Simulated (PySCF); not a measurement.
# BCCD(T)/STO-6G run of P2 (SMILES P#P)

Aim: the energy change on altering one bond length of P2 at BCCD(T)/STO-6G, from 2 runs. Input form: a Python script.

Program for the calculation: PySCF 2.14.0.

21 further runs of the same task are left out: 10 that didn't finish, 11 set aside as unsound or not needed.

### 1 Starting point

P2: 2 atoms, total charge 0, spin state singlet. As SMILES, `P#P`. Geometry: the measured bond length.

Bond lengths: P1–P2 1.893 Å.

### 2 The energy at BCCD(T)/STO-6G

Input file job.py:

```python
from pyscf import gto, cc
from pyscf.cc.bccd import bccd_kernel_

mol = gto.M(
    atom='P 0.000000 0.000000 0.000000; P 0.000000 0.000000 1.893400',
    basis='sto-6g',
    spin=0,
    max_memory=1860,
    verbose=3,
)

mf = mol.RHF()
mf.conv_tol = 1e-10
mf.kernel()
if not mf.converged:
    mf = mf.newton().run(mf.mo_coeff, mf.mo_occ)

mycc = cc.CCSD(mf, frozen=10).run()
mycc = bccd_kernel_(mycc, diis=True)
e_t = mycc.ccsd_t()
etot = mycc.e_tot + e_t
print('Final energy', etot)
```

On the command line:

```sh
OMP_NUM_THREADS=1 python job.py
```

Standard output:

```text
converged SCF energy = -678.997577355454
E(CCSD) = -679.1413629112669  E_corr = -0.1437855558124349
BCCD loop starts.

******** <class 'pyscf.cc.ccsd.CCSD'> ********
CC2 = 0
CCSD nocc = 5, nmo = 8
frozen orbitals 10
max_cycle = 50
direct = 0
conv_tol = 1e-07
conv_tol_normt = 1e-05
diis_space = 6
diis_start_cycle = 0
diis_start_energy_diff = 1e+09
Init E_corr(CCSD) = -0.143763470776118
cycle = 1  E_corr(CCSD) = -0.144505417737914  dE = -0.000741946962  norm(t1,t2) = 0.0127633
cycle = 2  E_corr(CCSD) = -0.144089721750755  dE = 0.000415695987  norm(t1,t2) = 0.0027584
cycle = 3  E_corr(CCSD) = -0.144200979991389  dE = -0.000111258241  norm(t1,t2) = 0.00106863
cycle = 4  E_corr(CCSD) = -0.144139656403804  dE = 6.13235876e-05  norm(t1,t2) = 0.000215457
cycle = 5  E_corr(CCSD) = -0.144145272112541  dE = -5.61570874e-06  norm(t1,t2) = 6.44811e-05
cycle = 6  E_corr(CCSD) = -0.144145083394523  dE = 1.88718018e-07  norm(t1,t2) = 1.28823e-05
cycle = 7  E_corr(CCSD) = -0.144145444130053  dE = -3.6073553e-07  norm(t1,t2) = 2.71212e-06
cycle = 8  E_corr(CCSD) = -0.144145728888818  dE = -2.84758766e-07  norm(t1,t2) = 1.25253e-06
cycle = 9  E_corr(CCSD) = -0.144145827924575  dE = -9.90357567e-08  norm(t1,t2) = 4.29126e-07
CCSD converged
E(CCSD) = -679.1413045119388  E_corr = -0.1441458279245751
BCC iter:    0  E:    -679.141304511939  dE:    5.840e-05  |t1|:    4.213e-04

******** <class 'pyscf.cc.ccsd.CCSD'> ********
CC2 = 0
CCSD nocc = 5, nmo = 8
frozen orbitals 10
max_cycle = 50
direct = 0
conv_tol = 1e-07
conv_tol_normt = 1e-05
diis_space = 6
diis_start_cycle = 0
diis_start_energy_diff = 1e+09
Init E_corr(CCSD) = -0.144135141429126
cycle = 1  E_corr(CCSD) = -0.144116401633187  dE = 1.87397959e-05  norm(t1,t2) = 0.000332827
cycle = 2  E_corr(CCSD) = -0.144127236954297  dE = -1.08353211e-05  norm(t1,t2) = 7.19581e-05
cycle = 3  E_corr(CCSD) = -0.144124383055804  dE = 2.85389849e-06  norm(t1,t2) = 2.7886e-05
cycle = 4  E_corr(CCSD) = -0.144125978824877  dE = -1.59576907e-06  norm(t1,t2) = 5.60305e-06
cycle = 5  E_corr(CCSD) = -0.144125835822807  dE = 1.4300207e-07  norm(t1,t2) = 1.674e-06
cycle = 6  E_corr(CCSD) = -0.144125843325699  dE = -7.50289164e-09  norm(t1,t2) = 3.31706e-07
CCSD converged
E(CCSD) = -679.141306102514  E_corr = -0.1441258433256989
BCC iter:    1  E:    -679.141306102514  dE:   -1.591e-06  |t1|:    2.651e-08
CCSD(T) correction = -0.00174079939230327
Final energy -679.1430469019064
```

Wall time 1.1 s (1 thread of Arm Neoverse V1, shared host); peak memory 0.12 GiB.

### 3 The distorted shape at the same level

Input file input.py:

```python
from pyscf import gto, cc
from pyscf.cc.bccd import bccd_kernel_

system = gto.M(
    atom='P 0.000000 0.000000 -0.946700; P 0.000000 0.000000 1.893400',
    max_memory=1860,
    verbose=3,
    basis='sto-6g',
)

myscf = system.RHF()
myscf.conv_tol = 1e-10
myscf.kernel()
if not myscf.converged:
    myscf = myscf.newton().run(myscf.mo_coeff, myscf.mo_occ)

mycc = cc.CCSD(myscf, frozen=10).run()
mycc = bccd_kernel_(mycc, diis=True)
e_t = mycc.ccsd_t()
energy = mycc.e_tot + e_t
print(f'total energy: {energy:.8f} hartree')
```

On the command line:

```sh
OMP_NUM_THREADS=1 python input.py
```

Standard output:

```text
converged SCF energy = -678.603445509599
E(CCSD) = -679.079453206265  E_corr = -0.4760076966663311
BCCD loop starts.

******** <class 'pyscf.cc.ccsd.CCSD'> ********
CC2 = 0
CCSD nocc = 5, nmo = 8
frozen orbitals 10
max_cycle = 50
direct = 0
conv_tol = 1e-07
conv_tol_normt = 1e-05
diis_space = 6
diis_start_cycle = 0
diis_start_energy_diff = 1e+09
Init E_corr(CCSD) = -0.475867964557132
cycle = 1  E_corr(CCSD) = -0.479476713134509  dE = -0.00360874858  norm(t1,t2) = 0.0362565
cycle = 2  E_corr(CCSD) = -0.479731466512185  dE = -0.000254753378  norm(t1,t2) = 0.00681164
cycle = 3  E_corr(CCSD) = -0.478518561271051  dE = 0.00121290524  norm(t1,t2) = 0.00410275
cycle = 4  E_corr(CCSD) = -0.479077827995037  dE = -0.000559266724  norm(t1,t2) = 0.00236695
cycle = 5  E_corr(CCSD) = -0.479072766327325  dE = 5.06166771e-06  norm(t1,t2) = 0.00066949
cycle = 6  E_corr(CCSD) = -0.478988741541299  dE = 8.4024786e-05  norm(t1,t2) = 0.000338071
cycle = 7  E_corr(CCSD) = -0.478949536185734  dE = 3.92053556e-05  norm(t1,t2) = 0.000135587
cycle = 8  E_corr(CCSD) = -0.478945861575517  dE = 3.67461022e-06  norm(t1,t2) = 2.54361e-05
cycle = 9  E_corr(CCSD) = -0.478940519761021  dE = 5.3418145e-06  norm(t1,t2) = 1.58738e-05
cycle = 10  E_corr(CCSD) = -0.478937980712088  dE = 2.53904893e-06  norm(t1,t2) = 6.2599e-06
cycle = 11  E_corr(CCSD) = -0.478937819068084  dE = 1.61644003e-07  norm(t1,t2) = 2.05264e-06
cycle = 12  E_corr(CCSD) = -0.478937627807557  dE = 1.91260527e-07  norm(t1,t2) = 3.68615e-07
cycle = 13  E_corr(CCSD) = -0.478937628087352  dE = -2.79794854e-10  norm(t1,t2) = 1.35766e-07
CCSD converged
E(CCSD) = -679.0806245433014  E_corr = -0.4789376280873521
BCC iter:    0  E:    -679.080624543301  dE:   -1.171e-03  |t1|:    1.265e-03

******** <class 'pyscf.cc.ccsd.CCSD'> ********
CC2 = 0
CCSD nocc = 5, nmo = 8
frozen orbitals 10
max_cycle = 50
direct = 0
conv_tol = 1e-07
conv_tol_normt = 1e-05
diis_space = 6
diis_start_cycle = 0
diis_start_energy_diff = 1e+09
Init E_corr(CCSD) = -0.478882645775106
cycle = 1  E_corr(CCSD) = -0.47877201145791  dE = 0.000110634317  norm(t1,t2) = 0.00116275
cycle = 2  E_corr(CCSD) = -0.47876348965837  dE = 8.52179954e-06  norm(t1,t2) = 0.000217017
cycle = 3  E_corr(CCSD) = -0.478802027354781  dE = -3.85376964e-05  norm(t1,t2) = 0.000130727
cycle = 4  E_corr(CCSD) = -0.478783820159426  dE = 1.82071954e-05  norm(t1,t2) = 7.7179e-05
cycle = 5  E_corr(CCSD) = -0.478783792772337  dE = 2.73870899e-08  norm(t1,t2) = 2.15001e-05
cycle = 6  E_corr(CCSD) = -0.478786505283568  dE = -2.71251123e-06  norm(t1,t2) = 1.07844e-05
cycle = 7  E_corr(CCSD) = -0.478787718323188  dE = -1.21303962e-06  norm(t1,t2) = 4.29971e-06
cycle = 8  E_corr(CCSD) = -0.47878782862262  dE = -1.10299432e-07  norm(t1,t2) = 7.8879e-07
cycle = 9  E_corr(CCSD) = -0.478787995525161  dE = -1.66902541e-07  norm(t1,t2) = 5.35043e-07
cycle = 10  E_corr(CCSD) = -0.478788035524295  dE = -3.99991334e-08  norm(t1,t2) = 2.23469e-07
CCSD converged
E(CCSD) = -679.0805860066403  E_corr = -0.4787880355242948
BCC iter:    1  E:    -679.080586006640  dE:    3.854e-05  |t1|:    7.237e-07
CCSD(T) correction = -0.00311949970855663
total energy: -679.08370551 hartree
```

Wall time 1.3 s (1 thread of Arm Neoverse V1, shared host); peak memory 0.12 GiB.

### 4 Results

At BCCD(T)/STO-6G, 10 core orbitals frozen:

```
                                                         quantity          value
                                        first shape: total energy  -679.14305 Eh
        first shape: correlation energy (10 core orbitals frozen)     -145.5 mEh
                                      first shape: (T) correction      -1.74 mEh
                                    distorted shape: total energy  -679.08371 Eh
    distorted shape: correlation energy (10 core orbitals frozen)     -480.3 mEh
                                  distorted shape: (T) correction      -3.12 mEh
energy change with the P1–P2 bond stretched from 1.893 to 2.840 Å       1.615 eV
```

**Reading.** With the P1–P2 bond stretched from 1.893 to 2.840 Å the energy rises by 1.61 eV (156 kJ/mol). The first shape isn't relaxed at this level, so the change isn't measured from a minimum. A restricted reference can't describe the breaking bond well at this length. The minimal basis adds a large error of its own. The triples (first shape) make up 1.2 % of the correlation energy. The triples (distorted shape) make up 0.6 % of the correlation energy.
